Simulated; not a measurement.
CHF₂, doublet, geometry from GFN2-xTB. Base run: the program with B3LYP/def2-SVP.

Here is a job for the program.
Input:
```yaml
crystal:
  periodic: [false, false, false]
  atoms:
    - {symbol: C, position_ang: [0.06401414, -0.00053804, 0.50038755]}
    - {symbol: F, position_ang: [-0.08071573, 1.09566547, -0.23113025]}
    - {symbol: F, position_ang: [-0.06029074, -1.09592016, -0.23609971]}
    - {symbol: H, position_ang: [0.88497342, 0.00552047, 1.20274435]}
basis:
  gaussian:
    orbitals: def2-SVP
hamiltonian:
  xc: b3lyp
magnetization: {spin_polarized: true, initial_magnetization: 1}
```

Variants of this job, named by their change:

```csv
change,ΔE vs base (kcal/mol),<S^2>
base,0.000,0.752
charge = 0; multiplicity = 6; reference = restricted open-shell,585.7,8.750
charge = 1; multiplicity = 3,344.2,2.006
charge = -1; multiplicity = 1,36.55,0.000
reference = restricted open-shell,0.66,0.750
charge = 2; multiplicity = 2,798.8,0.757
charge = 1; multiplicity = 1,227.2,0.000
charge = 0; multiplicity = 6,582.6,8.757
charge = 0; multiplicity = 4,278.3,3.755
charge = 0; multiplicity = 4; reference = restricted open-shell,279.8,3.750
```

All states are at the same geometry, so the differences are vertical. Another spin state of an ion may lie lower. Anions depend strongly on diffuse functions, and one that lies above the neutral species isn't bound at this level. A row whose <S^2> is well above S(S+1) is a mixture of spin states.
